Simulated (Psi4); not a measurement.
# UHF/6-311G(d,p) (density fitting) run of BNH2 (SMILES B[N])

What is the electrostatic solvation energy at fixed shape (ddPCM, dimethylsulfoxide) of BNH2 at UHF/6-311G** (density fitting)? 

The calculation is run with Psi4 1.11.

1 further run of the same task is left out (set aside as unsound or not needed).

**1. The molecule**

The species is BNH2 (4 atoms), meant as a triplet with charge 0. SMILES: `B[N]`. Geometry: relaxed at GFN2-xTB.

Bond lengths: B1–N2 1.312 Å, B1–H3 1.184 Å, B1–H4 1.184 Å. Angles: N2–B1–H3 118.7°, N2–B1–H4 118.7°, H3–B1–H4 122.6°.

**2. A single-point energy at UHF/6-311G(d,p) (density fitting)**

Contents of run.py:

```python
import psi4

psi4.set_memory(1600000000)
psi4.set_num_threads(1)
psi4.core.set_output_file('run.log', False)

mol = psi4.geometry("""
0 3
B     -0.06755771     0.01243440    -0.04522115
N      1.96867888    -0.36218491     1.31842412
H     -1.99728934    -0.89571129     0.63230236
H      0.09616816     1.24544290    -1.90548644
units bohr
symmetry c1
""")

psi4.set_options(dict(basis='6-311G**', reference='uhf', scf_type='df'))

E, wfn = psi4.energy("scf", molecule=mol, return_wfn=True)
print(f'scf energy: {E:.10f} Eh')
```

On the command line:

```
$ python run.py
```

run.log:

```text
[...]
  Running in c1 symmetry.
[...]
  Nuclear repulsion =   22.289479010899896
[...]
  Multiplicity = 3
[...]
  Nalpha       = 8
  Nbeta        = 6
[...]
    Number of basis functions: 48
[...]
   @DF-UHF iter   1:   -80.09424337812646   -9.34482e-01   5.39826e-03 DIIS/ADIIS
[...]
   @DF-UHF iter  12:   -80.18775051571228   -1.36367e-08   3.92199e-07 DIIS
[...]
   @S^2 Observed:                2.063355798E+00
[...]
    Orbital Energies [Eh]
    ---------------------
    Alpha Occupied:
       1A    -15.663516     2A     -7.619062     3A     -1.230208
       4A     -0.747549     5A     -0.647053     6A     -0.601725
       7A     -0.537275     8A     -0.454157
    Alpha Virtual:
       9A      0.139809    10A      0.209498    11A      0.247352
      12A      0.262898    13A      0.375002    14A      0.388644
      15A      0.464128    16A      0.634994    17A      0.680285
      18A      0.717006    19A      0.784230    20A      0.818361
      21A      0.887093    22A      0.966245    23A      1.112026
      24A      1.142762    25A      1.249283    26A      1.290477
[...]
  @DF-UHF Final Energy:   -80.18775051571228
   => Energetics <=
    Nuclear Repulsion Energy =             22.2894790108998961
    One-Electron Energy =                -151.7154812439304976
    Two-Electron Energy =                  49.2382517173183132
    Total Energy =                        -80.1877505157122812
  UHF NO Occupations:
  HONO-2 :    6  A 1.9740012
  HONO-1 :    7  A 1.0000000
[...]
 Multipole Moments:
 ------------------------------------------------------------------------------------
     Multipole            Electronic (a.u.)      Nuclear  (a.u.)        Total (a.u.)
 ------------------------------------------------------------------------------------
 L = 1.  Multiply by 2.5417464519 to convert [e a0] to [Debye]
 Dipole X            :          1.5021625           -1.3599169            0.1422456
 Dipole Y            :         -0.2761946            0.2501732           -0.0260214
 Dipole Z            :          1.0061459           -0.9107535            0.0953924
 Magnitude           :                                                    0.1732358
[...]
```

Standard output:

```text
scf energy: -80.1877505157 Eh
```

It took 1.6 s on 1 thread of Intel Xeon Platinum 8375C at 2.90GHz (Ice Lake), shared host; peak memory 0.18 GiB.

**3. The energy at UHF/6-311G(d,p) (density fitting, ddPCM dimethylsulfoxide)**

Contents of input.in:

```
memory 1.6 GB

molecule m {
  0 3
  B     -0.035750     0.006580    -0.023930
  N      1.041780    -0.191660     0.697680
  H     -1.056920    -0.473990     0.334600
  H      0.050890     0.659060    -1.008340
  symmetry c1
}

set basis 6-311G**
set reference uhf
set scf_type df
set ddx true
set ddx_model pcm
set ddx_solvent dimethylsulfoxide
set ddx_radii_set uff

e, wfn = energy('hf', return_wfn=True)
print_variables()
```

On the command line:

```
$ psi4 input.in input.out -n 1
```

input.out:

```text
[...]
  Running in c1 symmetry.
[...]
  Nuclear repulsion =   22.289479004370790
[...]
  Multiplicity = 3
[...]
  Nalpha       = 8
  Nbeta        = 6
[...]
    Number of basis functions: 48
[...]
   @DF-UHF iter   1:   -80.09655490476703   -9.36917e-01   5.29884e-03 ADIIS/DIIS
[...]
   @DF-UHF iter  12:   -80.18827340599437   -1.47597e-08   4.06264e-07 DIIS
[...]
   @S^2 Observed:                2.064531392E+00
[...]
    Orbital Energies [Eh]
    ---------------------
    Alpha Occupied:
       1A    -15.663643     2A     -7.619530     3A     -1.230052
       4A     -0.746919     5A     -0.647111     6A     -0.602196
       7A     -0.537540     8A     -0.454774
    Alpha Virtual:
       9A      0.139652    10A      0.207508    11A      0.246052
      12A      0.260532    13A      0.374737    14A      0.387415
      15A      0.463664    16A      0.639572    17A      0.679925
      18A      0.716427    19A      0.783802    20A      0.818522
      21A      0.888565    22A      0.965543    23A      1.111844
      24A      1.142422    25A      1.248693    26A      1.289571
[...]
  @DF-UHF Final Energy:   -80.18827340599437
   => Energetics <=
    Nuclear Repulsion Energy =             22.2894790043707900
    One-Electron Energy =                -151.7066785232032942
    Two-Electron Energy =                  49.2294722393399553
    DD Solvation Energy =                 -0.0005461265018324
    Total Energy =                        -80.1882734059943658
  UHF NO Occupations:
  HONO-2 :    6  A 1.9733574
[...]
 Multipole Moments:
 ------------------------------------------------------------------------------------
     Multipole            Electronic (a.u.)      Nuclear  (a.u.)        Total (a.u.)
 ------------------------------------------------------------------------------------
 L = 1.  Multiply by 2.5417464519 to convert [e a0] to [Debye]
 Dipole X            :          1.5257414           -1.3599169            0.1658245
 Dipole Y            :         -0.2805142            0.2501732           -0.0303410
 Dipole Z            :          1.0219713           -0.9107535            0.1112178
 Magnitude           :                                                    0.2019597
[...]
```

Run time: 3.3 s. Hardware: 1 thread of Intel Xeon Platinum 8375C at 2.90GHz (Ice Lake), shared host; peak memory 0.19 GiB.

**4. What came out**

At UHF/6-311G** (density fitting):

```
                                                    quantity         value
                                     gas phase: total energy  -80.18775 Eh
                                    gas phase: dipole moment        0.44 D
               gas phase: HOMO energy (highest over α and β)     -11.52 eV
                gas phase: LUMO energy (lowest over α and β)       0.45 eV
                                             gas phase: ⟨S²⟩         2.063
                      ddPCM, dimethylsulfoxide: total energy  -80.18827 Eh
                     ddPCM, dimethylsulfoxide: dipole moment        0.51 D
ddPCM, dimethylsulfoxide: HOMO energy (highest over α and β)     -11.51 eV
 ddPCM, dimethylsulfoxide: LUMO energy (lowest over α and β)       0.52 eV
        ddPCM, dimethylsulfoxide: solvent term in the energy   -1.4 kJ/mol
                              ddPCM, dimethylsulfoxide: ⟨S²⟩         2.065
            energy change from gas to solvent at fixed shape     -0.014 eV
```

In words: The solvent model (ddPCM, dimethylsulfoxide) lowers the energy by 0.01 eV (−1.4 kJ/mol) at the same shape. It holds the electrostatic part alone, without cavity or dispersion terms.
